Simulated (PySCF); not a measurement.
Gas-phase reaction: 2 (CH3)2SiH2 + 3 C6H6 = 2 CH3SiH2 + 4 C5H6 (cyclopentadiene)

Energies from PySCF (xtb for GFN2), thermal terms from the rigid-rotor harmonic-oscillator model, ideal gas at 1 bar. † marks an energy on the PBE0/def2-TZVP geometry and frequencies; other levels use their own. MP2 and CCSD(T) freeze the core. Open shells (unrestricted): CH3SiH2 (multiplicity 2); the rest are closed-shell singlets. GFN2 has no spin-polarisation term. CH3SiH2: computed as isolated molecules; such fragments, hydroxides, amides, oligomers or adducts are transient or little studied in the gas. MP2 isn't extrapolated to the basis-set limit. CCSD(T) isn't extrapolated to the basis-set limit. Warning, point group unlike the PBE0 one: C5H6 (cyclopentadiene) (GFN2-xTB).

MP2/def2-SVP† gives ΔH°(298 K) = 770 kJ.

What do GFN2-xTB, CCSD(T)/def2-SVP†, PBE0/def2-TZVP give?

GFN2-xTB: 620 kJ; CCSD(T)/def2-SVP†: 719 kJ; PBE0/def2-TZVP: 738 kJ. For scale, ΔH°(298 K) is 770 kJ at this level, 768 kJ at ωB97M-V/def2-TZVP†, and runs from 620 to 792 kJ over the 18 levels computed.
